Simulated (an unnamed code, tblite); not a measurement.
Spin states of C₅⁻, each relaxed with PBE-D4/def2-SVPD in the unnamed code. Electronic energies in the gas phase.

The xTB rows come from tblite. B3LYP takes the VWN-RPA correlation. Correlated methods freeze 5 core orbitals. In CCSD on the charge -1 doublet the largest single amplitude is 0.21, so its Hartree–Fock determinant may place the open shell otherwise than the density functionals do. The structure comes from a short search, and lower isomers may exist.

Doublet geometry (D∞h within 0.1 Å):

```xyz
5

C     1.127   -0.117   -0.664
C    -1.118    0.122    0.679
C    -2.228    0.239    1.345
C     2.239   -0.235   -1.328
C    -0.020   -0.009   -0.032
```

Quartet geometry:

```xyz
5

C     0.621   -1.042    0.508
C    -0.590    1.013   -0.596
C    -1.196    2.037   -1.110
C     1.205   -2.046    1.083
C    -0.040    0.038    0.114
```

⟨S²⟩: doublet 0.79 at PBE0-D4/def2-TZVPD (pure 0.75), quartet 3.81 at PBE0-D4/def2-TZVPD (pure 3.75).

Run but left out: HF/6-31G, HF/def2-TZVPD, HF/def2-TZVPPD, MP2/def2-TZVPD, MP2/def2-TZVPPD (doublet: ⟨S²⟩ 1.07 to 1.32, where a pure state has 0.75).

Only these spin states were relaxed.

Question: Estimate which spin state lies lowest at each of these levels, and by how much: GFN2-xTB; PBE-D4/def2-TZVPD; revPBE-D4/def2-TZVPD; r2SCAN-D4/def2-TZVPD; B3LYP-D4/6-31G; B3LYP-D4/def2-TZVPD; CAM-B3LYP-D4/def2-TZVPD; CCSD(T)/def2-TZVPPD.

Answer: 
```
                  level  quartet − doublet (kcal/mol)  lowest of these                                                                                                       remarks
               GFN2-xTB                          46.8          doublet                                                                                                             –
      PBE-D4/def2-TZVPD                          43.4          doublet                                                                                                             –
   revPBE-D4/def2-TZVPD                          43.3          doublet                                                          HOMO above zero (doublet), HOMO above zero (quartet)
   r2SCAN-D4/def2-TZVPD                          41.5          doublet                                                                                                             –
         B3LYP-D4/6-31G                          48.1          doublet                                                          HOMO above zero (doublet), HOMO above zero (quartet)
    B3LYP-D4/def2-TZVPD                          48.2          doublet                                                                                                             –
CAM-B3LYP-D4/def2-TZVPD                          47.6          doublet                                                                                                             –
    CCSD(T)/def2-TZVPPD                          53.1          doublet  large T1 (0.055) (doublet), spin-contaminated (⟨S²⟩ 1.32) (doublet), spin-contaminated (⟨S²⟩ 4.05) (quartet)
```

The xTB methods have no spin-polarisation term.

Timing (inputs of 5 atoms) on Arm Neoverse V2, for example: PBE-D4/def2-TZVPD single point in the unnamed code (2 runs), 3 to 3.7 s each on 4 threads; revPBE-D4/def2-TZVPD single point in the unnamed code (2 runs), 3.1 to 3.8 s each on 4 threads; CAM-B3LYP-D4/def2-TZVPD single point in the unnamed code (2 runs), 4.7 to 7 s each on 4 threads; r2SCAN-D4/def2-TZVPD single point in the unnamed code (2 runs), 7 to 12 s each on 4 threads; CCSD(T)/def2-TZVPPD single point in the unnamed code (2 runs), 6.8 to 6.9 min each on 4 threads. Each time covers all that its run computed. The hosts were shared with other jobs. The unnamed code was a development build.
